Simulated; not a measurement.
The same path of CH₅ClSi (8 atoms, charge 0, multiplicity 1) was run twice with different band settings. Lost on the way: Si1–C2, Si1–H6. Made: C2–H6.

Method: RKS PBE-D4/def2-SVP.

Relaxed end points:

```xyz
8
Properties=species:S:1:pos:R:3
Si 0.407 0.009 0.033
C 0.860 0.005 1.855
H -0.046 -0.092 2.486
H 1.534 -0.848 2.078
H 1.380 0.943 2.133
H 1.629 0.157 -0.829
Cl -0.858 1.623 -0.369
H -0.320 -1.250 -0.348
```

```xyz
8
Properties=species:S:1:pos:R:3
Si 0.137 0.076 -1.076
C 1.251 -0.019 1.814
H 0.187 -0.259 1.991
H 1.899 -0.726 2.365
H 1.458 1.024 2.113
H 1.505 -0.117 0.727
Cl -1.125 1.641 -0.408
H -0.725 -1.073 -0.487
```

Common settings: movable images 7; climbing image yes; spring 5.0 eV/Å²; optimiser quadratic models (default); start path through a guess of the saddle point; iteration limit 60; end points relaxed.

| run | force threshold |
| --- | --- |
| 1 | 0.03 eV/Å |
| 2 | 0.2 eV/Å |

Q: What does each run give, and how far can it be trusted?

A: Run 1: converged after 19 iterations, highest image 2.886 eV above the first end. Neighbouring images differ by up to 1.3 eV, so the band resolves the path poorly. A vibrational analysis at the climbing image gives one clearly imaginary mode, 1113i cm⁻¹: a first-order saddle point.
Run 2: converged after 6 iterations, highest image 2.932 eV above the first end. The threshold of 0.2 eV/Å is loose, so the images may lie well off the minimum-energy path. Neighbouring images differ by up to 1.3 eV, so the band resolves the path poorly. The order of the stationary point at the top wasn't checked.
The orbitals stay closed-shell, which can raise the energy where a bond breaks towards radicals; this wasn't checked here.

Wall-clock times: PBE-D4/def2-SVP relaxation (2 runs, 8 atoms), 15 to 18 s each; PBE-D4/def2-SVP vibrational analysis, 63 s; PBE-D4/def2-SVP path search (2 runs, 8 atoms), 96 s to 4.5 min each. They ran on one thread of Intel Xeon Platinum 8175M (Skylake/Cascade Lake). Launch command: `dft run input.yaml --threads 1 --pin off --max-ram 2048MiB --backend cpu --events-out ev --progress --plain --runs-dir out`. This isn't a like-for-like benchmark. The hosts were shared, and the program was a development build.
